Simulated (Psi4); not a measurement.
# HF/3-21G run of CH5BN− (SMILES [BH3-]N=C)

What is the vertical ionisation energy of CH5BN− at HF/3-21G? 

Program for the calculation: Psi4 1.11.

1 further run of the same task is left out (set aside as unsound or not needed).

### Step 1. The structure to begin with

The species is CH5BN− (8 atoms), meant as a singlet with charge -1. As SMILES, `[BH3-]N=C`. Geometry: relaxed at GFN2-xTB.

Bond lengths: B1–N2 1.547 Å, N2–C3 1.237 Å, B1–H4 1.227 Å, B1–H5 1.222 Å, B1–H6 1.227 Å, C3–H7 1.118 Å, C3–H8 1.106 Å. Angles: B1–N2–C3 122.9°, N2–B1–H4 109.8°, N2–B1–H5 108.3°, N2–B1–H6 109.4°, N2–C3–H7 126.8°, N2–C3–H8 120.8°, H4–B1–H5 110.1°, H4–B1–H6 109.4°, H5–B1–H6 109.9°, H7–C3–H8 112.4°.

### Step 2. Energy and gradient at HF/3-21G

File ch5bn.xyz:

```xyz
8
CH5BN
B      0.165600     1.032650     0.317000
N      0.676790    -0.343350    -0.170270
C     -0.078150    -1.293200    -0.410600
H     -0.623460     1.495860    -0.501040
H      1.127090     1.777360     0.440280
H     -0.400090     0.897810     1.397340
H     -1.192360    -1.302570    -0.318090
H      0.324580    -2.264550    -0.754640
```

File calc.py:

```python
import psi4

psi4.set_memory('1600 MB')
psi4.set_num_threads(1)
psi4.set_output_file('psi4.out', False)

with open('ch5bn.xyz') as f:
    atoms = ''.join(f.readlines()[2:])
geom = psi4.geometry('-1 1\n' + atoms + 'symmetry c1\nno_reorient\nno_com')

options = {'basis': '3-21G', 'puream': True, 'e_convergence': 1e-09, 'd_convergence': 1e-08, 'scf_type': 'pk'}
psi4.set_options(options)

energy_value, wavefunction = psi4.gradient("hf", return_wfn=True)
psi4.oeprop(wavefunction, "QUADRUPOLE", "DIPOLE", "WIBERG_LOWDIN_INDICES", title="HF")
print('gradient / Eh bohr^-1')
print(energy_value.np.round(6))
print(f'energy = {wavefunction.energy():.10f} Eh')
```

Run with:

```bash
python calc.py
```

psi4.out (excerpt; [...] marks lines left out):

```text
[...]
  Running in c1 symmetry.
[...]
  Nuclear repulsion =   63.941238414873794
[...]
  Multiplicity = 1
[...]
  Nalpha       = 12
  Nbeta        = 12
[...]
    Number of basis functions: 37
[...]
   @RHF iter   1:  -119.08907917994199   -9.34112e-01   1.08875e-02 ADIIS/DIIS
[...]
   @RHF iter  11:  -119.19325231299220   -2.94165e-12   6.26630e-09 DIIS
[...]
    Orbital Energies [Eh]
    ---------------------
    Doubly Occupied:
       1A    -15.244584     2A    -10.998586     3A     -7.265762
       4A     -0.984617     5A     -0.609328     6A     -0.484824
       7A     -0.405071     8A     -0.321459     9A     -0.267634
      10A     -0.206029    11A     -0.163993    12A     -0.134646
[...]
  @RHF Final Energy:  -119.19325231299220
   => Energetics <=
    Nuclear Repulsion Energy =             63.9412384148737942
    One-Electron Energy =                -292.0959143864342877
    Two-Electron Energy =                 108.9614236585682931
    Total Energy =                       -119.1932523129922004
[...]
  -Total Gradient:
     Atom            X                  Y                   Z
    ------   -----------------  -----------------  -----------------
       1       -0.002516067195    -0.013595447909    -0.004112584692
       2       -0.008966372189     0.002620067520     0.001457819607
       3        0.015790792340     0.030435825549     0.008335657583
       4        0.003388120429    -0.002921919043     0.001707986290
       5       -0.000602683888    -0.006523313442    -0.001813556123
       6        0.002628161512    -0.001305861839    -0.003855666741
       7       -0.015390908404    -0.002846662774     0.000630995201
       8        0.005668957394    -0.005862688062    -0.002350651124
[...]
 Multipole Moments:
 ------------------------------------------------------------------------------------
     Multipole            Electronic (a.u.)      Nuclear  (a.u.)        Total (a.u.)
 ------------------------------------------------------------------------------------
 L = 1.  Multiply by 2.5417464519 to convert [e a0] to [Debye]
 Dipole X            :         -8.9129117            8.1870306           -0.7258811
 Dipole Y            :          7.0343286           -8.3062723           -1.2719436
 Dipole Z            :          3.0706960           -3.4140548           -0.3433588
 Magnitude           :                                                    1.5042072
 L = 2.  Multiply by 1.3450342976 to convert [e a0^2] to [Debye ang]
 Quadrupole XX       :        -44.4504792           24.0198929          -20.4305863
 Quadrupole XY       :         -4.9733573            4.8720769           -0.1012804
[...]
```

Standard output:

```text
gradient / Eh bohr^-1
[[-0.002516 -0.013595 -0.004113]
 [-0.008966  0.00262   0.001458]
 [ 0.015791  0.030436  0.008336]
 [ 0.003388 -0.002922  0.001708]
 [-0.000603 -0.006523 -0.001814]
 [ 0.002628 -0.001306 -0.003856]
 [-0.015391 -0.002847  0.000631]
 [ 0.005669 -0.005863 -0.002351]]
energy = -119.1932523130 Eh
```

It took 1.8 s on 1 thread of Intel Xeon Platinum 8488C (Sapphire Rapids), shared host; peak memory 0.18 GiB.

### Step 3. Doublet neutral CH5BN at the same level

File run_ase.py:

```python
import numpy as np
from ase.calculators.psi4 import Psi4
from ase import Atoms

a = Atoms(['B', 'N', 'C', 'H', 'H', 'H', 'H', 'H'], positions=[
    [0.165600, 1.032650, 0.317000],
    [0.676790, -0.343350, -0.170270],
    [-0.078150, -1.293200, -0.410600],
    [-0.623460, 1.495860, -0.501040],
    [1.127090, 1.777360, 0.440280],
    [-0.400090, 0.897810, 1.397340],
    [-1.192360, -1.302570, -0.318090],
    [0.324580, -2.264550, -0.754640],
])
calc = Psi4(atoms=a, method='scf', basis='3-21G', memory='1600MB', num_threads=1, charge=0, multiplicity=2, label='psi4-calc', reference='uhf')
calc.psi4.set_options({'puream': True, 'e_convergence': 1e-09, 'd_convergence': 1e-08, 'scf_type': 'pk', 'maxiter': 200})
a.calc = calc

forces = a.get_forces()
print(f'energy: {a.get_potential_energy():.6f} eV')
print('forces / eV A^-1')
print(np.round(forces, 5))
```

Run with:

```bash
python run_ase.py
```

psi4-calc.dat (excerpt; [...] marks lines left out):

```text
[...]
  Running in c1 symmetry.
[...]
  Nuclear repulsion =   63.941238414873794
[...]
  Multiplicity = 2
[...]
  Nalpha       = 12
  Nbeta        = 11
[...]
    Number of basis functions: 37
[...]
   @UHF iter   1:  -119.05204803563311   -8.97081e-01   7.39653e-03 ADIIS/DIIS
[...]
   @UHF iter  19:  -119.13724567624294   -4.51905e-12   7.09029e-09 DIIS
[...]
   @S^2 Observed:                1.011027842E+00
[...]
  @UHF Final Energy:  -119.13724567624294
   => Energetics <=
    Nuclear Repulsion Energy =             63.9412384148737942
    One-Electron Energy =                -285.4843452865900986
    Two-Electron Energy =                 102.4058611954733635
    Total Energy =                       -119.1372456762429408
  UHF NO Occupations:
  HONO-2 :   10  A 1.9955532
  HONO-1 :   11  A 1.8726606
[...]
 Multipole Moments:
 ------------------------------------------------------------------------------------
     Multipole            Electronic (a.u.)      Nuclear  (a.u.)        Total (a.u.)
 ------------------------------------------------------------------------------------
 L = 1.  Multiply by 2.5417464519 to convert [e a0] to [Debye]
 Dipole X            :          1.5237444           -1.7273632           -0.2036188
 Dipole Y            :         -2.5280531            0.3230677           -2.2049855
 Dipole Z            :         -0.9553484            0.2609916           -0.6943569
 Magnitude           :                                                    2.3206794
[...]
  -Total Gradient:
     Atom            X                  Y                   Z
    ------   -----------------  -----------------  -----------------
       1       -0.013295829047    -0.070526941695    -0.022206583550
       2        0.028168458575    -0.012443204441    -0.006027106740
       3        0.017666277434     0.090116130176     0.027195999513
       4       -0.007773076387     0.011424864088     0.001992424812
       5        0.006555484715     0.001992309835     0.000031858539
       6       -0.006896586215     0.009287526702     0.006315628530
       7       -0.028043336028    -0.014070448852    -0.002013201297
       8        0.003618606953    -0.015780235813    -0.005289019806
[...]
```

The script printed:

```text
energy: -3241.889582 eV
forces / eV A^-1
[[ 6.83700e-01  3.62664e+00  1.14191e+00]
 [-1.44848e+00  6.39860e-01  3.09930e-01]
 [-9.08440e-01 -4.63396e+00 -1.39847e+00]
 [ 3.99710e-01 -5.87490e-01 -1.02450e-01]
 [-3.37100e-01 -1.02450e-01 -1.64000e-03]
 [ 3.54640e-01 -4.77580e-01 -3.24760e-01]
 [ 1.44205e+00  7.23530e-01  1.03520e-01]
 [-1.86080e-01  8.11450e-01  2.71970e-01]]
```

Run time: 2 s. Hardware: 1 thread of Intel Xeon Platinum 8488C (Sapphire Rapids), shared host; peak memory 0.19 GiB.

### Step 4. Results

At HF/3-21G:

```
                                                             quantity          value
                                         singlet CH5BN−: total energy  -119.19325 Eh
                                          singlet CH5BN−: HOMO energy       -3.66 eV
                                          singlet CH5BN−: LUMO energy       10.55 eV
singlet CH5BN−: HOMO–LUMO gap (to an unbound level, set by the basis)       14.21 eV
                             singlet CH5BN−: largest force on an atom     1.815 eV/Å
                                  doublet neutral CH5BN: total energy  -119.13725 Eh
                                 doublet neutral CH5BN: dipole moment         5.90 D
            doublet neutral CH5BN: HOMO energy (highest over α and β)      -10.75 eV
             doublet neutral CH5BN: LUMO energy (lowest over α and β)        0.45 eV
                                          doublet neutral CH5BN: ⟨S²⟩          1.011
                      doublet neutral CH5BN: largest force on an atom     4.925 eV/Å
                  vertical detachment energy (to the doublet neutral)       1.524 eV
```

The vertical ionisation energy comes to 1.52 eV (35 kcal/mol). The largest force (singlet CH5BN−) is 1.81 eV/Å: the shape isn't a stationary point for this species at this level. −ε(HOMO) before ionisation, 3.66 eV, is 2.14 eV above this ionisation energy. ⟨S²⟩ (doublet neutral CH5BN) is 1.01 where a pure doublet has 0.75: the reference is spin-contaminated.
